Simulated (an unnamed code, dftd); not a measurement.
Reaction: C2H6S (SMILES SCC) → C2H5S (SMILES CC[S], doublet) + H (doublet) (the H-S bond breaks)
Each species at its own B3LYP-D3(BJ)/def2-TZVP minimum (unnamed code), one conformer.

Quantity: bond dissociation energy (0 K, harmonic B3LYP-D3(BJ) zero-point energies), in kcal/mol. Open shells are spin-unrestricted; no spin-orbit coupling. Correlated methods leave the cores frozen. Rows without X2C or -DK are non-relativistic. CBS(X,Y): correlation extrapolated as X^-3, Hartree-Fock from the larger set. A bracket is a step between two methods taken in the basis named. Functionals run without relativity, which enters their misses. Double hybrids freeze cores in their MP2 part. 'core' is core correlation in cc-pwCVTZ (1s frozen past Ne), 'X2C' scalar relativity in cc-pVTZ-DK, both at CCSD(T). Where a partner has so few electrons that a lower coupled-cluster level is exact, that level stands in.

| level | program | bond dissociation energy (kcal/mol) | difference against the last row |
|---|---|---|---|
| HF/cc-pV(D+d)Z | unnamed code | 58.7 | -27.1 |
| HF/cc-pV(T+d)Z | unnamed code | 59.2 | -26.6 |
| HF/cc-pV(Q+d)Z | unnamed code | 59.3 | -26.5 |
| r2SCAN/def2-TZVPD | unnamed code | 81.9 | -3.9 |
| PBE0-D4/def2-TZVPD | unnamed code + dftd4 | 81.9 | -3.9 |
| B2PLYP-D4/def2-TZVPD | unnamed code + dftd4 | 82.4 | -3.4 |
| B2GP-PLYP-D4/def2-TZVPD | unnamed code + dftd4 | 82.3 | -3.5 |
| MP2/CBS(cc-pV(T+d)Z,cc-pV(Q+d)Z) | unnamed code | 85.8 | 0.0 |
| CCSD/cc-pV(Q+d)Z | unnamed code | 83.9 | -1.9 |
| CCSD(T)/cc-pV(T+d)Z | unnamed code | 83.6 | -2.2 |
| CCSD(T)/CBS(cc-pV(T+d)Z,cc-pV(Q+d)Z) + core + X2C | unnamed code | 85.8 | 0.0 |
| CCSDT(Q)/cc-pV(D+d)Z | unnamed code | 79.6 | -6.2 |
| CCSD(T)/CBS(cc-pV(T+d)Z,cc-pV(Q+d)Z) + [CCSDT(Q) - CCSD(T)]/cc-pV(D+d)Z + core + X2C | unnamed code | 85.8 | 0.0 |
